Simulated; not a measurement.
Input (r2SCANh/def2-TZVPD):

Input:
```yaml
crystal:
  periodic: [false, false, false]
  atoms:
    - {symbol: C, position_ang: [-0.00031565, -0.01876434, 0.11346103]}
    - {symbol: C, position_ang: [-0.00366586, -0.21792541, 1.31771454]}
    - {symbol: C, position_ang: [0.00342830, 0.20380299, -1.23232147]}
    - {symbol: H, position_ang: [-0.00658048, -0.39119133, 2.36538959]}
    - {symbol: H, position_ang: [0.93286994, 0.33015230, -1.77073907]}
    - {symbol: H, position_ang: [-0.92297020, 0.25835959, -1.78777517]}
basis:
  gaussian:
    orbitals: def2-TZVPD
hamiltonian:
  xc: {name: r2SCANh}
magnetization: {spin_polarized: true, initial_magnetization: 1}
output: {forces: true}
```

End of the output:

```
mean field evaluation 2: about -3149.8679 eV, gradient 3.3e1 eV
mean field evaluation 4: about -3155.6250 eV, gradient 3.2e0 eV
mean field evaluation 8: about -3155.6901 eV, gradient 1.6e-1 eV
mean field evaluation 16: about -3155.6747 eV, gradient 5.8e-3 eV
mean field -3155.67473527 eV, -115.9689075280 hartree, gradient 2.4e-5 eV, S^2 0.788918; 0 other end points of the search recorded, 0 dependent functions left out
the calculation of the forces begins
reference -3155.67474563 eV, -115.9689079089 hartree; 11, 10 occupied and 127, 128 virtual orbitals, 675 factors
Total energy: -3155.67474563 eV, -115.9689079089 hartree
Atom 0 at    -0.000316    -0.018764     0.113461 Å, force     0.000347     0.020615    -0.124651 eV/Å
Atom 1 at    -0.003666    -0.217925     1.317715 Å, force    -0.000118    -0.007032     0.042519 eV/Å
Atom 2 at     0.003428     0.203803    -1.232321 Å, force    -0.000162    -0.009614     0.058132 eV/Å
Atom 3 at    -0.006580    -0.391191     2.365390 Å, force     0.000039     0.002323    -0.014049 eV/Å
Atom 4 at     0.932870     0.330152    -1.770739 Å, force    -0.008952    -0.003491     0.018943 eV/Å
Atom 5 at    -0.922970     0.258360    -1.787775 Å, force     0.008846    -0.002802     0.019106 eV/Å
Dipole moment:     0.000092     0.005486    -0.033171 e Å
```
